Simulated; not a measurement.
C₃H₆O, singlet: reading a ladder of total energies

Geometry: MP2(full)/6-31G*, from the G2/97 set.

```xyz
10

O     0.0000    0.0000    1.3217
C     0.0000    0.0000    0.0952
C     0.0000    1.2855   -0.7002
C     0.0000   -1.2855   -0.7002
H     0.0000    2.1349   -0.0173
H     0.0000   -2.1349   -0.0173
H    -0.8811    1.3315   -1.3479
H     0.8811    1.3315   -1.3479
H     0.8811   -1.3315   -1.3479
H    -0.8811   -1.3315   -1.3479
```

Basis cc-pVDZ. Correlated methods freeze the noble-gas cores, which leaves 24 electrons in 82 orbitals. R marks a restricted (for open shells ROHF) determinant.

Full CI isn't at hand for all of this; RCCSDT(Q) serves as the reference, and is uncertain by about the last step of the cluster series.

Runs differ by some tens of microhartree through their thresholds, so steps under 0.03 kcal/mol mean nothing.

| level | total energy (hartree) |
| --- | --- |
| RHF | -191.975866 |
| RMP2 | -192.576761 |
| RCCSD | -192.617166 |
| RCCSD(T) | -192.637177 |
| RCCSDT | -192.638026 |
| RCCSDT(Q) | -192.639615 |

Q: What is the correlation energy at RCCSDT(Q), and what share of it do RMP2 and RCCSDT recover?

A: E(corr) = -192.639615 − (-191.975866) = -0.663749 hartree = -18.062 eV. RMP2: -0.600895 / -0.663749 = 90.53 %. RCCSDT: -0.662160 / -0.663749 = 99.76 %.

Q: By how many kcal/mol does RCCSD(T) miss RCCSDT(Q) (1 hartree = 627.509 kcal/mol), and which steps make up the rest?

A: -192.637177 − (-192.639615) = 0.002438 hartree = 1.53 kcal/mol. Steps: RCCSDT − RCCSD(T) = -0.53, RCCSDT(Q) − RCCSDT = -1.00 kcal/mol. Differences between like states or geometries often cancel part of this.

Time and hardware: 16 timed runs behind this (inputs of 10 atoms) took 0.8 to 34 s of wall time each (median 2.7 s), on 1 to 2 threads of AMD EPYC 7R13, plus one NVIDIA H100 GPU for 3 of the runs. For example: CCSD(T)/cc-pVDZ, 3.2 s on one thread; CCSDT(Q)/cc-pVDZ, 34 s on one NVIDIA H100 GPU, with 2 threads. Each time covers all that its run computed. The hosts and some GPUs were shared, and the program was a development build.
